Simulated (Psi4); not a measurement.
**HF/STO-3G run of H2S2 (SMILES SS)**

Aim: the energy change on altering one bond length of H2S2 at HF/STO-3G, from 2 runs. 

The results are computed with Psi4 1.11.

## (1) The structure to begin with

H2S2 has 4 atoms, charge 0, and is taken as a singlet. As SMILES, `SS`. The shape is that of a PBE0-D4/def2-TZVP optimisation.

Bond lengths: S1–S2 2.046 Å, S1–H3 1.347 Å, S2–H4 1.347 Å. Angles: S1–S2–H4 98.6°, S2–S1–H3 98.6°.

## (2) The energy at HF/STO-3G

Contents of input.json:

```json
{
  "schema_name": "qcschema_input",
  "schema_version": 1,
  "molecule": {
    "schema_name": "qcschema_molecule",
    "schema_version": 2,
    "symbols": ["S", "S", "H", "H"],
    "geometry": [1.48245235, -1.49139075, 0.31499845, 0.11379931, 2.11944123, 0.12729195, -0.42598206, -2.55602466, 1.61926852, -1.17028849, 1.92799308, -2.06159672],
    "molecular_charge": 0,
    "molecular_multiplicity": 1,
    "fix_symmetry": "c1",
    "fix_com": true,
    "fix_orientation": true
  },
  "driver": "energy",
  "model": {
    "method": "hf",
    "basis": "STO-3G"
  },
  "keywords": {
    "puream": true,
    "e_convergence": 1e-09,
    "d_convergence": 1e-08,
    "scf_type": "pk",
    "scf_properties": ["QUADRUPOLE", "MAYER_INDICES", "WIBERG_LOWDIN_INDICES"]
  }
}
```

Started as:

```
psi4 --qcschema input.json -n 1 --memory 2200MB
```

stdout:

```text
[...]
  Running in c1 symmetry.
[...]
  Nuclear repulsion =   85.443143548822519
[...]
  Multiplicity = 1
[...]
  Nalpha       = 17
  Nbeta        = 17
[...]
    Number of basis functions: 20
[...]
   @RHF iter   1:  -787.46398827620396   -1.07799e+00   7.68569e-03 DIIS/ADIIS
[...]
   @RHF iter   9:  -787.49046723193931    1.13687e-13   4.95545e-09 DIIS
[...]
    Orbital Energies [Eh]
    ---------------------
    Doubly Occupied:
       1A    -90.749500     2A    -90.749423     3A     -8.657172
       4A     -8.655048     5A     -6.289388     6A     -6.287730
       7A     -6.286092     8A     -6.285345     9A     -6.282355
      10A     -6.282345    11A     -0.970856    12A     -0.790623
      13A     -0.498382    14A     -0.444344    15A     -0.351077
      16A     -0.275211    17A     -0.272285
[...]
  @RHF Final Energy:  -787.49046723193931
   => Energetics <=
    Nuclear Repulsion Energy =             85.4431435488225191
    One-Electron Energy =               -1265.6128727235741280
    Two-Electron Energy =                 392.6792619428123317
    Total Energy =                       -787.4904672319393057
[...]
 Multipole Moments:
 ------------------------------------------------------------------------------------
     Multipole            Electronic (a.u.)      Nuclear  (a.u.)        Total (a.u.)
 ------------------------------------------------------------------------------------
 L = 1.  Multiply by 2.5417464519 to convert [e a0] to [Debye]
 Dipole X            :        -24.3456549           23.9437560           -0.4018988
 Dipole Y            :         -9.5789007            9.4207761           -0.1581246
 Dipole Z            :         -6.7456774            6.6343182           -0.1113592
 Magnitude           :                                                    0.4460123
 L = 2.  Multiply by 1.3450342976 to convert [e a0^2] to [Debye ang]
 Quadrupole XX       :        -55.0915394           36.9208799          -18.1706595
 Quadrupole XY       :         32.9409810          -32.6830838            0.2578971
[...]
```

The result, in JSON:

```text
{
 "driver": "energy",
 "model": {
  "method": "hf",
  "basis": "STO-3G"
 },
 "success": true,
 "return_result": -787.4904672319393,
 "properties": {
  "calcinfo_nbasis": 20,
  "calcinfo_nmo": 20,
  "calcinfo_nalpha": 17,
  "calcinfo_nbeta": 17,
  "calcinfo_natom": 4,
  "nuclear_repulsion_energy": 85.44314354882252,
  "return_energy": -787.4904672319393,
  "scf_one_electron_energy": -1265.6128727235741,
  "scf_two_electron_energy": 392.67926194281233,
  "scf_dipole_moment": [-0.4018988428543935, -0.15812455585795782, -0.11135922119082764],
  "scf_total_energy": -787.4904672319393,
  "scf_iterations": 9
 }
}
```

It took 2.2 s on 1 thread of AMD EPYC 7R43 (Zen 3), shared host; peak memory 0.17 GiB.

## (3) The distorted shape, same level

Contents of job.in:

```
memory 2200 mb

molecule {
  S      1.328082    -0.708163     1.093327
  S      0.603822     1.202607     0.993997
  H      0.318182    -1.271543     1.783517
  H     -0.619290     1.020250    -1.090950
  symmetry c1
  no_reorient
  no_com
}

set basis STO-3G
set puream true
set e_convergence 1e-09
set d_convergence 1e-08
set scf_type pk

energy_value, wavefunction = energy('hf', return_wfn=True)
oeprop(wavefunction, 'QUADRUPOLE', 'WIBERG_LOWDIN_INDICES', 'DIPOLE', title='HF')
```

Started as:

```
psi4 job.in job.out -n 1
```

job.out:

```text
[...]
  Running in c1 symmetry.
[...]
  Nuclear repulsion =   81.868102922887644
[...]
  Multiplicity = 1
[...]
  Nalpha       = 17
  Nbeta        = 17
[...]
    Number of basis functions: 20
[...]
   @RHF iter   1:  -787.23228294095293   -1.12719e+00   7.29400e-03 ADIIS/DIIS
[...]
   @RHF iter  12:  -787.26435309178407   -1.70530e-12   9.25886e-09 DIIS
[...]
    Orbital Energies [Eh]
    ---------------------
    Doubly Occupied:
       1A    -90.769224     2A    -90.743628     3A     -8.674518
       4A     -8.654416     5A     -6.306703     6A     -6.304082
       7A     -6.301110     8A     -6.285751     9A     -6.283966
      10A     -6.280335    11A     -0.961984    12A     -0.749582
      13A     -0.477727    14A     -0.359023    15A     -0.339179
      16A     -0.274147    17A     -0.214111
[...]
  @RHF Final Energy:  -787.26435309178407
   => Energetics <=
    Nuclear Repulsion Energy =             81.8681029228876440
    One-Electron Energy =               -1258.3059402196531664
    Two-Electron Energy =                 389.1734842049814915
    Total Energy =                       -787.2643530917840735
[...]
 Multipole Moments:
 ------------------------------------------------------------------------------------
     Multipole            Electronic (a.u.)      Nuclear  (a.u.)        Total (a.u.)
 ------------------------------------------------------------------------------------
 L = 1.  Multiply by 2.5417464519 to convert [e a0] to [Debye]
 Dipole X            :        -57.9588084           57.8432997           -0.1155087
 Dipole Y            :        -14.7049206           14.4749450           -0.2299756
 Dipole Z            :        -64.0815149           64.4202931            0.3387782
 Magnitude           :                                                    0.4254430
 L = 2.  Multiply by 1.3450342976 to convert [e a0^2] to [Debye ang]
 Quadrupole XX       :       -141.9403233          123.3417395          -18.5985839
 Quadrupole XY       :         16.4225016          -15.9477335            0.4747680
[...]
```

Run time: 2 s. Hardware: 1 thread of AMD EPYC 7R43 (Zen 3), shared host; peak memory 0.18 GiB.

## (4) What came out

At HF/STO-3G:

```
                                                         quantity          value
                                        first shape: total energy  -787.49047 Eh
                                       first shape: dipole moment         1.13 D
                                         first shape: HOMO energy       -7.41 eV
                                         first shape: LUMO energy        9.33 eV
                                       first shape: HOMO–LUMO gap       16.74 eV
                                    distorted shape: total energy  -787.26435 Eh
                                   distorted shape: dipole moment         1.08 D
                                     distorted shape: HOMO energy       -5.83 eV
                                     distorted shape: LUMO energy        3.03 eV
                                   distorted shape: HOMO–LUMO gap        8.85 eV
energy change with the S2–H4 bond stretched from 1.347 to 2.424 Å       6.153 eV
```

In words: One bond (distorted shape) is far stretched, which a spin-restricted single reference describes badly; a broken-symmetry solution may lie lower. With the S2–H4 bond stretched from 1.347 to 2.424 Å the energy rises by 6.15 eV (594 kJ/mol). The first shape isn't relaxed at this level, so the change isn't measured from a minimum. A restricted reference can't describe the breaking bond well at this length. The minimal basis adds a large error of its own.
